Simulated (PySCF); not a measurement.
Match the calculated data to a structure.

All candidates are C2H2ClF.

* Triplet: lowest triplet excitation (Tamm–Dancoff): 4.18 eV [TDA CAM-B3LYP/def2-SVPD]
* Rotational structure: rotational constants A, B, C: 16.709, 3.708, 3.035 GHz [PBE0-D3(BJ)/def2-SVP]
* 13C NMR: chemical shifts (computed TMS as zero) by class: 157.6 (1 C), 113.1 (1 C) ppm [GIAO PBE0/pcSseg-1]
* UV, strongest line: among the 10 lowest singlet transitions: S2 at 7.07 eV (175 nm, f = 0.335) [TDDFT CAM-B3LYP/def2-SVPD]
* XPS: Cl2p3/2 206.7, C1s 292.4, C1s 293.4, F1s 693.7, Cl1s 2829.4 eV [ΔSCF SCAN, pcX-2 on the ionised atom, pcseg-1 elsewhere, spin-free X2C, 2p3/2 from a spin–orbit splitting computed afterwards within the 2p shell]
* UV, first state: lowest singlet excitation: 6.44 eV (193 nm, f = 0.000) [TDDFT CAM-B3LYP/def2-SVPD]
* Valence photoelectron: vertical ionisation energy: 10.02 eV [ΔSCF CAM-B3LYP/def2-SVPD]
* Dipole: 2.18 D [CAM-B3LYP/def2-SVPD]
* 1H NMR: chemical shifts (computed TMS as zero) by class: 6.85 (1 H), 5.35 (1 H) ppm [GIAO PBE0/pcSseg-1]

Gas-phase values; electronic properties from PySCF, density fitting. Levels stand in brackets. Isolated species at its PBE0-D3(BJ)/def2-SVP geometry, gas phase. Each NMR value is the plain mean over a class of atoms that symmetry, rotation or inversion makes alike.

Task: Which candidate is it?
A. `C=C(F)Cl` (1-chloro-1-fluoroethylene)
B. `F/C=C/Cl` (trans-1-chloro-2-fluoroethylene)
C. `F/C=C\Cl` (cis-1-chloro-2-fluoroethylene)

Result: C. It is `F/C=C\Cl`. Numbering: `[F:1]/[CH:2]=[CH:3]\[Cl:4]`. Its formula, C2H2ClF, gives 1 degree of unsaturation: 0 rings and 1 π bond in the structure found. 2 carbons fall into 2 classes; from least to most shielded: vinylic C–F carbon [C2] (157.6 ppm), vinylic C–Cl carbon [C3] (113.1 ppm). Hydrogen classes from least to most shielded: 1 H on a vinylic C–F carbon, C2 (6.85 ppm), 1 H on a vinylic C–Cl carbon, C3 (5.35 ppm). The core levels belong to: Cl2p3/2 206.7 eV, vinyl chlorine [Cl4]; C1s 292.4 eV, vinylic C–Cl carbon [C3]; C1s 293.4 eV, vinylic C–F carbon [C2]; F1s 693.7 eV, vinyl fluorine [F1]; Cl1s 2829.4 eV, vinyl chlorine [Cl4]. The first electron is taken from the HOMO, whose largest Löwdin shares are 0.30 on the vinyl chlorine, 0.29 on the vinylic C–Cl carbon, 0.26 on the vinylic C–F carbon and 0.11 on the vinyl fluorine. The optimised geometry has point group Cs and is an asymmetric top.

The others, at the same levels:
- `C=C(F)Cl` fails: its computed 13C shifts are 164.9 (1 C), 95.7 (1 C) ppm, core binding energies are Cl2p3/2 207.1, C1s 291.0, C1s 294.8, F1s 694.0, Cl1s 2829.7 eV and 1H shifts are 4.98 (1 H), 4.71 (1 H) ppm.
- `F/C=C/Cl` fails: its computed strongest line among the 10 lowest singlet transitions is S2 at 6.78 eV (183 nm, f = 0.278) (against S2 at 7.07 eV), rotational constant A is 54.624 GHz (against 16.709 GHz) and smallest rotational constant is 2.362 GHz (against 3.035 GHz).

Timing: 8 timed runs behind this (inputs of 6 atoms) took 5.2 to 18 s of wall time each (median 11 s), on one thread of Arm Neoverse V1 (where recorded). Among them: PBE0/pcSseg-1 NMR shielding (2 runs), 5.2 to 6.4 s each; TDDFT CAM-B3LYP/def2-SVPD (2 runs), 8 to 14 s each; PBE0-D3(BJ)/def2-SVP geometry optimisation (2 runs), 8.1 to 17 s each. Each time covers all that its run computed. Some hosts were shared, so the times are rough.
